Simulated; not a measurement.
Job for the program: R-CCSD(T)/aug-cc-pVDZ on H2O (SMILES O) with ghost functions, monomers drawn apart or pushed together.

Input:
```yaml
crystal:
  periodic: [false, false, false]
  atoms:
    - {symbol: O, position_ang: [-0.15151973, -0.19337327, 2.23726164]}
    - {symbol: H, position_ang: [-0.80634930, -0.90256202, 2.19308838]}
    - {symbol: H, position_ang: [0.63790391, -0.55598101, 2.66037886]}
basis:
  gaussian:
    orbitals: aug-cc-pVDZ
    ghost_atoms:
      - {symbol: B, position_ang: [0.21063250, 0.24930107, 0.78962312]}
      - {symbol: H, position_ang: [0.61722313, -0.76718016, 0.28698297]}
      - {symbol: H, position_ang: [-0.85291573, 0.63723910, 0.39399765]}
      - {symbol: H, position_ang: [1.03722783, 1.09088237, 1.00556400]}
magnetization: {spin_polarized: false}
correlation: {method: ccsd_t, electrons: outside_noble_gas}
scf: {lower_state_search: off}
```

Program output:

```
WARN dft: RAYON_NUM_THREADS=1 ignored (pool sized by the plan → 1); use --threads N
Functional definition: HF
these checks for a lower state are left out or cut short: stability, starts, cluster_reference, orbital_swaps, neighbouring_geometries, increment
integrals: 0.08 GiB planned
757 factors; integrals over basis functions are off by at most 8.2e-4 eV
mean field: 0.12 GiB planned
mean field evaluation 1: about -2067.3243 eV, gradient 3.3e1 eV
mean field evaluation 2: about -2067.3238 eV, gradient 3.3e1 eV
mean field evaluation 4: about -2069.1867 eV, gradient 1.5e0 eV
mean field evaluation 8: about -2069.1943 eV, gradient 5.9e-4 eV
mean field -2069.19432470 eV, -76.0414888825 hartree, gradient 2.3e-6 eV, S^2 0.000000; 0 other end points of the search recorded, 0 dependent functions left out
1 core orbitals not correlated
reference -2069.19432470 eV, -76.0414888825 hartree; 4, 4 occupied and 86, 86 virtual orbitals, 757 factors
second order -6.03802670 eV of doubles, -0.00000000 eV of singles
coupled cluster: 0.29 GiB planned
cycle   1  -6.08975456 eV  change   -5.2e-2 eV  update   5.2e-2
cycle   2  -6.21142275 eV  change   -1.2e-1 eV  update   1.4e-2
cycle   3  -6.24772519 eV  change   -3.6e-2 eV  update   7.2e-3
cycle   4  -6.24580664 eV  change    1.9e-3 eV  update   1.3e-3
cycle   5  -6.24537673 eV  change    4.3e-4 eV  update   5.2e-4
cycle   6  -6.24553939 eV  change   -1.6e-4 eV  update   1.4e-4
cycle   7  -6.24550899 eV  change    3.0e-5 eV  update   4.9e-5
cycle   8  -6.24548604 eV  change    2.3e-5 eV  update   1.5e-5
cycle   9  -6.24548284 eV  change    3.2e-6 eV  update   5.0e-6
perturbative correction -0.15020435 eV, -0.0055199081 hartree
Total energy: -2075.59001189 eV, -76.2765260516 hartree
Checks for a lower state left out: stability, starts, cluster_reference, orbital_swaps, neighbouring_geometries, increment
```

The calculation finished and met its thresholds.

Cost: very roughly 2.3 core-seconds.
